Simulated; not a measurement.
Two isomers of C3H5FO: A = `CO/C=C/F`, B = `C=CC(O)F`.

Gas-phase electronic energies from the program, PBE0-D4/def2-TZVP geometries. CCSD(T)/CBS is the MP2 limit (def2-TZVPP, def2-QZVPP) plus CCSD(T) − MP2 in def2-TZVPP, frozen cores. DFT in def2-TZVPP. B3LYP here is the variant with VWN-RPA as its local correlation; programs differ in this. Each species was taken in one conformer, which may not be the lowest.

(1) Which isomer does CCSD(T)/CBS put lower? Give the gap. (Estimate.)

(2) Give E(B) − E(A) in kJ/mol with B3LYP-D4, B2PLYP, PBE-D4, HF/def2-TZVPP, MP2/def2-TZVPP, PBE0-D4, ωB97M-V. (An estimate is asked.)

Largest T1 diagnostic: 0.012.

Results:

(1) The program gave: B, by 85.9 kJ/mol.

(2) The program gave: B3LYP-D4 -72.9, B2PLYP -78.1, PBE-D4 -69.8, HF/def2-TZVPP -84.5, MP2/def2-TZVPP -87.7, PBE0-D4 -76.1, ωB97M-V -81.1. None reverses the order clearly.

From PBE to PBE0 (25 % exact exchange), in def2-TZVPP and without D4, E(B) − E(A) moves by −6.4 kJ/mol.

Wall-clock times of runs on species here (10 atoms): PBE0-D4/def2-TZVPP single point (2 runs), 1.6 s each; CCSD(T)/def2-TZVPP single point (2 runs), 82 to 85 s each. They ran on 4 threads of Arm Neoverse V2. The hosts were shared with other jobs. The program was a development build.
